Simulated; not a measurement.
The gradient vanishes at this geometry of SiH4 (point group Td).

```xyz
5

Si     0.0000     0.0000     0.0000
H     -0.4274    -0.7403     1.2089
H     -0.4274    -0.7403    -1.2089
H      1.4743     0.1359     0.0000
H     -0.6195     1.3447     0.0000
```
Charge 0, spin multiplicity 1.

**Question.** A frequency calculation with frozen-core CCSD(T)/def2-TZVP, restricted follows. What does it show?

**Answer.** Minimum. Vibrational wavenumbers (cm⁻¹): 930, 930, 930, 980, 980, 2265 (the lowest ones).
